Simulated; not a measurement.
Relaxed structures of C$_{3}$H$_{5}$N, closed shell (PBE0-D4/def2-TZVP; forces vanish, vibrations not checked; lower isomers may exist, and structures with a doubtful reference or unclear bonds are left out; Å). Basis: def2-TZVPP; cores frozen in the correlated methods.

**Question.** Rank them by CCSD(T) energy, lowest first, and give each one's height above the lowest. Links in brackets join atoms within 1.22 times the sum of their covalent radii (1.1 for two metals). (To be estimated.)
A.
C₃H₅N (NC1=CC1)
```
9
angstrom
N -0.5578 1.1386 -1.4492
C -0.1227 0.2809 -0.5003
C 1.0919 -0.0843 0.2621
C -0.2588 -0.7555 0.2644
H -1.5517 1.1946 -1.5995
H 1.9349 -0.5478 -0.2596
H 1.3996 0.5327 1.1116
H -0.8323 -1.5816 0.6409
H -0.0708 2.0152 -1.5207
```
B.
C₃H₅N (C#CCN)
```
9
angstrom
N -0.2826 -0.8641 1.1268
C -0.1695 0.6709 -0.7208
C 0.5770 0.0108 0.3399
C -0.7792 1.1939 -1.6119
H -1.3234 1.6661 -2.3950
H 1.4384 -0.4971 -0.1220
H 0.9890 0.7772 1.0050
H -0.7184 -1.5530 0.5263
H 0.2714 -1.3643 1.8108
```
C.
C₃H₅N (N=C1CC1)
```
9
angstrom
N -0.5851 1.1827 -1.3557
C -0.1656 0.4110 -0.4621
C 1.0111 -0.0279 0.2672
C -0.3868 -0.6223 0.5495
H -1.5934 1.0698 -1.4774
H 1.7324 -0.6595 -0.2406
H 1.4363 0.6332 1.0151
H -0.5764 -1.6400 0.2242
H -0.8726 -0.3471 1.4799
```

**Answer.** The calculation gives: C (0.000 eV), B (0.118 eV), A (0.615 eV). Heights count from the lowest.

The T1 diagnostic stays at or below 0.012.

For scale, one of the runs: CCSD(T)/def2-TZVPP, 194 basis functions, launched by `dft run in.yaml --threads 2 --pin off --events-out ev --progress --plain --max-ram 4352MiB`. The run took 17 s on 2 CPU threads of an Intel Xeon 6975P-C (shared host), with 2.5 GiB of host memory at its peak.
